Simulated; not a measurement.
Input file:

```yaml
crystal:
  periodic: [false, false, false]
  atoms:
    - {symbol: N, position_ang: [0.000000, -1.403476, 1.173608]}
    - {symbol: Ga, position_ang: [0.000000, 0.426448, 0.478262]}
    - {symbol: S, position_ang: [0.000000, -0.247562, -1.566231]}
    - {symbol: H, position_ang: [0.000000, -2.120276, 0.433493]}
basis:
  gaussian: {orbitals: 6-31G}
magnetization: {spin_polarized: false, initial_magnetization: 1}
correlation: {active_space: {window: {electrons: 1, orbitals: 6}}}
scf: {lower_state_search: off}
output: {forces: true}
```

```sh
$ dft run in.yaml --threads 1 --pin off --events-out ev --progress --plain --max-ram 2393MiB
```

(1) Roughly how long does this take on 1 thread of Arm Neoverse N1, shared host, and how much host memory?

```
these checks for a lower state are left out or cut short: stability, starts, cluster_reference, orbital_swaps, neighbouring_geometries, increment
558 factors; integrals over basis functions are off by at most 4.0e-4 eV
mean field evaluation 1: about -64629.5581 eV, gradient 3.6e1 eV
mean field evaluation 2: about -64629.6167 eV, gradient 3.6e1 eV
mean field evaluation 4: about -64633.8375 eV, gradient 5.0e0 eV
mean field evaluation 8: about -64634.1908 eV, gradient 1.3e0 eV
mean field evaluation 16: about -64635.1435 eV, gradient 8.3e-1 eV
mean field -64635.15838833 eV, -2375.2982594874 hartree, gradient 4.0e-6 eV, S^2 0.750000; 0 other end points of the search recorded, 0 dependent functions left out
reference -64635.15838833 eV, -2375.2982594874 hartree; 28, 27 occupied and 25, 26 virtual orbitals, 558 factors
state -64635.43764550 eV, -2375.3085219989 hartree
the calculation of the forces begins
Total energy: -64635.43764550 eV, -2375.3085219989 hartree
Atom 0 at     0.000000    -1.403476     1.173608 Å, force     0.000000    -0.354215     1.688472 eV/Å
Atom 1 at     0.000000     0.426448     0.478262 Å, force    -0.000000    -2.061638    -0.703223 eV/Å
Atom 2 at     0.000000    -0.247562    -1.566231 Å, force     0.000000     1.558905    -1.543860 eV/Å
Atom 3 at     0.000000    -2.120276     0.433493 Å, force     0.000000     0.856949     0.558611 eV/Å
Dipole moment:     0.000000     0.518316     0.607737 e Å
Checks for a lower state left out: stability, starts, cluster_reference, orbital_swaps, neighbouring_geometries, increment
```

Forces (eV/Å):
```
N    0.000 -0.354  1.688
Ga   0.000 -2.062 -0.703
S    0.000  1.559 -1.544
H    0.000  0.857  0.559
```

Results:

(1) 4.2 s wall and 0.27 GiB.
